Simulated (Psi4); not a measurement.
**UCAM-B3LYP/cc-pVTZ run of [OF2]+ (SMILES F[O+]F)**

What is the energy change on altering one bond length of [OF2]+ at UCAM-B3LYP/cc-pVTZ? 

The calculation is run with Psi4 1.11.

2 further runs of the same task are left out: 2 set aside as unsound or not needed. Runs told in other sessions of the task aren't counted.

## (1) Starting point

[OF2]+ has 3 atoms, charge +1, and is taken as a doublet. As SMILES, `F[O+]F`. Geometry: relaxed at PBE0-D4/def2-TZVP.

Bond lengths: F1–O2 1.297 Å, O2–F3 1.297 Å. Angles: F1–O2–F3 108.0°.

## (2) Energy and forces at UCAM-B3LYP/cc-pVTZ

Contents of calc.dat:

```
memory 2200 mb

molecule system {
  1 2
  F      0.920200    -0.309010     0.473410
  O      0.000640     0.505210     0.055670
  F     -0.920840    -0.196190    -0.529090
  units angstrom
  symmetry c1
}

set reference uks
set puream true
set e_convergence 1e-09
set d_convergence 1e-08
set scf_type pk
set dft_radial_points 99
set dft_spherical_points 590
set maxiter 100

result, w = gradient("cam-b3lyp/cc-pVTZ", return_wfn=True)
print_variables()
```

On the command line:

```
$ psi4 -n 1 calc.dat calc.out
```

calc.out:

```text
[...]
  Running in c1 symmetry.
[...]
  Nuclear repulsion =   79.155290775448890
[...]
  Multiplicity = 2
[...]
  Nalpha       = 13
  Nbeta        = 12
[...]
    Number of basis functions: 90
[...]
   @UKS iter   1:  -274.08968795806709    4.23662e-01   6.83009e-03 ADIIS/DIIS
[...]
   @UKS iter  14:  -274.22153056741990   -1.13687e-12   4.22898e-09 DIIS
[...]
   @S^2 Observed:                7.533935015E-01
[...]
    Orbital Energies [Eh]
    ---------------------
    Alpha Occupied:
       1A    -25.274623     2A    -25.274616     3A    -19.932492
       4A     -1.933445     5A     -1.761532     6A     -1.429602
       7A     -1.136908     8A     -1.114605     9A     -1.090453
      10A     -0.959343    11A     -0.914977    12A     -0.911494
      13A     -0.848371
    Alpha Virtual:
      14A     -0.375215    15A     -0.325460    16A      0.228158
      17A      0.237695    18A      0.241603    19A      0.378806
      20A      0.416913    21A      0.444361    22A      0.481169
      23A      0.493690    24A      0.512502    25A      0.612268
[...]
  @UKS Final Energy:  -274.22153056741990
   => Energetics <=
    Nuclear Repulsion Energy =             79.1552907754488899
    One-Electron Energy =                -527.9146726731698891
    Two-Electron Energy =                 196.0669621295577372
    DFT Exchange-Correlation Energy =     -21.5291107992566211
    Empirical Dispersion Energy =           0.0000000000000000
    VV10 Nonlocal Energy =                  0.0000000000000000
    Total Energy =                       -274.2215305674199044
  UHF NO Occupations:
  HONO-2 :   11  A 1.9995579
  HONO-1 :   12  A 1.9993167
[...]
 Multipole Moments:
 ------------------------------------------------------------------------------------
     Multipole            Electronic (a.u.)      Nuclear  (a.u.)        Total (a.u.)
 ------------------------------------------------------------------------------------
 L = 1.  Multiply by 2.5417464519 to convert [e a0] to [Debye]
 Dipole X            :         -0.0110531            0.0231422            0.0120892
 Dipole Y            :         -0.2042717            0.4280823            0.2238106
 Dipole Z            :         -0.0000000            0.0000000           -0.0000000
 Magnitude           :                                                    0.2241368
[...]
  -Total Gradient:
     Atom            X                  Y                   Z
    ------   -----------------  -----------------  -----------------
       1       -0.004503473468     0.004324859544    -0.000000000000
       2       -0.000443847831    -0.008137611367    -0.000000000000
       3        0.004947535763     0.003816726175    -0.000000000000
[...]
```

Wall time 49 s (1 thread of AMD EPYC 7R43 (Zen 3), shared host); peak memory 0.79 GiB.

## (3) The distorted shape: a single-point energy at UCAM-B3LYP/cc-pVTZ

Contents of job.py:

```python
import psi4

psi4.set_memory(2200000000)
psi4.set_num_threads(1)
psi4.set_output_file('f2o.out', False)

geom = psi4.geometry("""
1 2
F      2.023662    -1.286065     0.974693
O      0.000640     0.505210     0.055670
F     -0.920840    -0.196190    -0.529090
symmetry c1
""")

psi4.set_options({
    'reference': 'uks',
    'puream': True,
    'e_convergence': 1e-09,
    'd_convergence': 1e-08,
    'scf_type': 'pk',
    'dft_radial_points': 99,
    'dft_spherical_points': 590,
    'maxiter': 100,
})

e = psi4.energy("cam-b3lyp/cc-pVTZ", molecule=geom)
print(f'cam-b3lyp/cc-pVTZ energy: {e:.10f} Eh')
```

On the command line:

```
$ python job.py
```

f2o.out:

```text
[...]
  Running in c1 symmetry.
[...]
  Nuclear repulsion =   55.030910770348463
[...]
  Multiplicity = 2
[...]
  Nalpha       = 13
  Nbeta        = 12
[...]
    Number of basis functions: 90
[...]
   @UKS iter   1:  -273.19818112584113    7.01736e-01   1.13952e-02 ADIIS/DIIS
[...]
   @UKS iter  31:  -274.13919762512359   -1.42109e-12   2.26217e-09 DIIS
[...]
   @S^2 Observed:                1.748300883E+00
[...]
    Orbital Energies [Eh]
    ---------------------
    Alpha Occupied:
       1A    -25.338841     2A    -25.071318     3A    -19.892729
       4A     -1.877565     5A     -1.518994     6A     -1.446583
       7A     -1.081825     8A     -1.080575     9A     -1.003837
      10A     -0.892096    11A     -0.843455    12A     -0.758205
      13A     -0.751151
    Alpha Virtual:
      14A     -0.568984    15A     -0.354708    16A      0.218480
      17A      0.238883    18A      0.239712    19A      0.360279
      20A      0.435398    21A      0.464726    22A      0.470767
      23A      0.565980    24A      0.571258    25A      0.628911
[...]
  @UKS Final Energy:  -274.13919762512359
   => Energetics <=
    Nuclear Repulsion Energy =             55.0309107703484628
    One-Electron Energy =                -481.5078055900476102
    Two-Electron Energy =                 173.7563494695426698
    DFT Exchange-Correlation Energy =     -21.4186522749670694
    Empirical Dispersion Energy =           0.0000000000000000
    VV10 Nonlocal Energy =                  0.0000000000000000
    Total Energy =                       -274.1391976251235860
  UHF NO Occupations:
  HONO-2 :   11  A 1.9992512
  HONO-1 :   12  A 1.0856029
[...]
 Multipole Moments:
 ------------------------------------------------------------------------------------
     Multipole            Electronic (a.u.)      Nuclear  (a.u.)        Total (a.u.)
 ------------------------------------------------------------------------------------
 L = 1.  Multiply by 2.5417464519 to convert [e a0] to [Debye]
 Dipole X            :         -0.8138148           -0.3165968           -1.1304116
 Dipole Y            :          0.1793998            0.7040485            0.8834483
 Dipole Z            :          0.0000000           -0.0000000            0.0000000
 Magnitude           :                                                    1.4346816
[...]
```

The script printed:

```text
cam-b3lyp/cc-pVTZ energy: -274.1391976251 Eh
```

Wall time 38 s (1 thread of AMD EPYC 7R43 (Zen 3), shared host); peak memory 0.71 GiB.

## (4) Results

Level: UCAM-B3LYP/cc-pVTZ.

```
                                                         quantity          value
                                        first shape: total energy  -274.22153 Eh
                  first shape: HOMO energy (highest over α and β)      -23.09 eV
                   first shape: LUMO energy (lowest over α and β)      -14.78 eV
                                                first shape: ⟨S²⟩          0.753
                            first shape: largest force on an atom     0.419 eV/Å
                                    distorted shape: total energy  -274.13920 Eh
              distorted shape: HOMO energy (highest over α and β)      -19.10 eV
               distorted shape: LUMO energy (lowest over α and β)      -15.84 eV
                                            distorted shape: ⟨S²⟩          1.748
energy change with the F1–O2 bond stretched from 1.297 to 2.854 Å       2.240 eV
```

What this shows: With the F1–O2 bond stretched from 1.297 to 2.854 Å the energy rises by 2.24 eV (52 kcal/mol). The first shape isn't relaxed at this level, so the change isn't measured from a minimum. The largest force (first shape) is 0.42 eV/Å: the shape isn't a stationary point for this species at this level. ⟨S²⟩ (distorted shape) is 1.75 where a pure doublet has 0.75: the reference is spin-contaminated.
